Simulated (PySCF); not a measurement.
CHCl$_{3}$, triplet, at the geometry of the source list (a higher spin typed on purpose: for a closed-shell molecule this is an excited state); PySCF with MP2/STO-3G.

The PySCF input:
```python
from pyscf import gto, scf, mp

mol = gto.M(
    atom='''
Cl   -0.80000000    1.48110000   -0.43510000
C     0.00290000    0.00110000    0.11580000
Cl   -0.90250000   -1.42970000   -0.40560000
Cl    1.66890000   -0.06370000   -0.48340000
H     0.03060000    0.01120000    1.20840000
''',
    basis='sto-3g',
    spin=2,
    verbose=4,
)

mf = scf.UHF(mol)
mf.kernel()

pt = mp.MP2(mf)
pt.kernel()
print('E(MP2) = %.10f' % pt.e_tot)
```

What the program printed (banner, timings and long lists left out):

```
PySCF version 2.14.0

[INPUT] verbose = 4
[INPUT] num. atoms = 5
[INPUT] num. electrons = 58
[INPUT] charge = 0
[INPUT] spin (= nelec alpha-beta = 2S) = 2
[INPUT] symmetry False subgroup None
[INPUT] Mole.unit = angstrom
[INPUT] Symbol           X                Y                Z      unit          X                Y                Z       unit  Magmom
[INPUT]  1 Cl    -0.800000000000   1.481100000000  -0.435100000000 AA   -1.511780899652   2.798873363093  -0.822219836798 Bohr   0.0
[INPUT]  2 C      0.002900000000   0.001100000000   0.115800000000 AA    0.005480205761   0.002078698737   0.218830285225 Bohr   0.0
[INPUT]  3 Cl    -0.902500000000  -1.429700000000  -0.405600000000 AA   -1.705477827420  -2.701741440291  -0.766472916124 Bohr   0.0
[INPUT]  4 Cl     1.668900000000  -0.063700000000  -0.483400000000 AA    3.153763929287  -0.120375554135  -0.913493608615 Bohr   0.0
[INPUT]  5 H      0.030600000000   0.011200000000   1.208400000000 AA    0.057825619412   0.021164932595   2.283545048924 Bohr   0.0

nuclear repulsion = 263.271923455643
number of shells = 19
number of NR pGTOs = 99
number of NR cGTOs = 33
basis = sto-3g
ecp = {}

******** <class 'pyscf.scf.uhf.UHF'> ********
method = UHF
initial guess = minao
damping factor = 0
level_shift factor = 0
DIIS = <class 'pyscf.scf.diis.CDIIS'>
diis_start_cycle = 1
diis_space = 8
diis_damp = 0
SCF conv_tol = 1e-09
SCF conv_tol_grad = None
SCF max_cycles = 50
direct_scf = True
direct_scf_tol = 1e-13
number electrons alpha = 30  beta = 28
Set gradient conv threshold to 3.16228e-05
init E= -1401.16709214495

cycle= 1 E= -1401.23113449068  delta_E= -0.064  |g|= 0.332  |ddm|=  2.9

cycle= 2 E= -1401.32773004527  delta_E= -0.0966  |g|= 0.157  |ddm|= 0.782

cycle= 3 E= -1401.34592700714  delta_E= -0.0182  |g|= 0.0325  |ddm|= 0.234

cycle= 4 E= -1401.348545708  delta_E= -0.00262  |g|= 0.0124  |ddm|= 0.162

cycle= 5 E= -1401.34901603171  delta_E= -0.00047  |g|= 0.00322  |ddm|= 0.094

cycle= 6 E= -1401.34904629785  delta_E= -3.03e-05  |g|= 0.000952  |ddm|= 0.0213

cycle= 7 E= -1401.34904918777  delta_E= -2.89e-06  |g|= 0.000313  |ddm|= 0.00486

cycle= 8 E= -1401.34904963521  delta_E= -4.47e-07  |g|= 0.000187  |ddm|= 0.00252

cycle= 9 E= -1401.34904969362  delta_E= -5.84e-08  |g|= 0.000196  |ddm|= 0.000359

cycle= 10 E= -1401.34904940278  delta_E= 2.91e-07  |g|= 0.0001  |ddm|= 0.00278

cycle= 11 E= -1401.34904936385  delta_E= 3.89e-08  |g|= 3.35e-05  |ddm|= 0.00175

cycle= 12 E= -1401.34904936756  delta_E= -3.71e-09  |g|= 1.62e-05  |ddm|= 0.000229

cycle= 13 E= -1401.3490493687  delta_E= -1.15e-09  |g|= 7.97e-06  |ddm|= 0.000121

cycle= 14 E= -1401.34904936914  delta_E= -4.38e-10  |g|= 6.92e-06  |ddm|= 6.03e-05

Extra cycle  E= -1401.34904936944  delta_E= -2.95e-10  |g|= 6.87e-06  |ddm|= 3.76e-05
converged SCF energy = -1401.34904936944  <S^2> = 2.0196656  2S+1 = 3.0130819

******** <class 'pyscf.mp.ump2.UMP2'> ********
nocc = (np.int64(30), np.int64(28)), nmo = (33, 33)
E(UMP2) = -1401.43513512088  E_corr = -0.0860857514424047
E(SCS-UMP2) = -1401.43603454197  E_corr = -0.0869851725323812
E_corr(same-spin) = -0.0188281490751975
E_corr(oppo-spin) = -0.0672576023672072
E(MP2) = -1401.4351351209
```
